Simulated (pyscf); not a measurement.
H₃C–Cl + Cl• → Cl–Cl + CH₃•, an atom transfer (doublet surface; C–Cl broken, Cl–Cl formed). Optimised with ωB97X-D3(BJ)/def2-SVP in PySCF. MP2 and CC: frozen core, UHF for open shells. ΔMP2 is the change of the MP2 total energy from the triple- to the quadruple-zeta basis. Energies in kJ/mol from the separated reactants.

Small-basis levels: PySCF, no dispersion term, spherical d functions. Open shells are spin-unrestricted. 

Q: In single points B3LYP/LANL2DZ puts the saddle at 189.4 kJ/mol and the reaction energy at +198.4 kJ/mol. Should these be trusted to within a few kcal/mol? Compare with CCSD(T)/def2-TZVPP + ΔMP2(QZVPP).

A: CCSD(T)/def2-TZVPP + ΔMP2(QZVPP) gives ΔE‡ = 203.5 kJ/mol and ΔE = +124.6 kJ/mol. B3LYP/LANL2DZ lies 14.1 kJ/mol under it in the barrier and 73.7 kJ/mol over it in the reaction energy, so on this step it does not hold to within 12.6 kJ/mol. At B3LYP/LANL2DZ this geometry lies under one side, so its ΔE‡ may be no barrier of that level. CCSD(T)/def2-TZVPP + ΔMP2(QZVPP) has limits of its own. On the reactant side the descent ends in what is likely a three-electron adduct, which functionals tend to overbind, 26.7 kJ/mol under the separated species and 225.6 kJ/mol under the saddle at ωB97X-D3(BJ)/def2-TZVP. The same reactants have a lower exit, to H₃C–Cl + Cl• (barrier +101.4 kJ/mol at ωB97M-D3(BJ), against +194.7 kJ/mol here). This is the saddle that the search found; another between the same sides may lie lower. The angle at the transferred Cl is 81°: a side-on saddle, likely not the lowest. The CCSD(T) − MP2 part came from the unnamed code, without density fitting, on the same reference. A UHF reference is spin-contaminated (<S²> up to 0.93), which harms MP2 most. Left out: the spin-orbit lowering of Cl.
